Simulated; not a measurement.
CaB6-type CaB6, treated with r²SCAN-D4 (PAW). The runs warned that an interatomic distance lies near a switch in the D4 dispersion term, which can move the cell.

Run with plane-wave cutoff 560 eV, 8×8×8 k mesh, Fermi–Dirac smearing 0.01 eV, scalar-relativistic PAW data made under PBE.

The cell is scaled about its equilibrium volume:

Shape and atoms are relaxed at each volume.

| V (Å³/atom) | P (GPa) | direct gap at Γ (eV) |
|---|---|---|
| 9.627 | 6.92 | 3.335 |
| 9.828 | 3.30 | 3.326 |
| 10.028 | 0.01 | 3.319 |
| 10.229 | -3.00 | 3.315 |
| 10.429 | -5.70 | 3.317 |

The gap at Γ is not the fundamental gap. At the equilibrium volume the valence and conduction bands come within about 0.015 eV of each other at a sampled point on the Γ–X line, close to X. So small a separation on a finite set of k points doesn't show a real gap: the bands may cross between the points, which would make CaB6 a semimetal at this level.

The program is an electronic-structure code.
